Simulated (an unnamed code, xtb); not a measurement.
Species: methane, CH4, charge 0, multiplicity 1. SMILES: C

Atoms: C1, H2, H3, H4, H5. Bonds: C1-H2, C1-H3, C1-H4, C1-H5.

Optimised bond lengths (Å) and angles (degrees) at several levels: GFN-FF with xtb; GFN1-xTB with xtb; GFN2-xTB with xtb; B3LYP-D3(BJ)/def2-TZVP with the unnamed code; PBE0/def2-TZVP with the unnamed code; wB97X-V/def2-TZVP with the unnamed code; MP2/def2-TZVP with the unnamed code.

| coordinate | GFN-FF | GFN1-xTB | GFN2-xTB | B3LYP-D3(BJ)/def2-TZVP | PBE0/def2-TZVP | wB97X-V/def2-TZVP | MP2/def2-TZVP |
|---|---|---|---|---|---|---|---|
| C1-H2 | 1.087 | 1.086 | 1.082 | 1.089 | 1.090 | 1.091 | 1.088 |
| H2-C1-H3 | 109.5 | 109.5 | 109.5 | 109.5 | 109.5 | 109.5 | 109.5 |
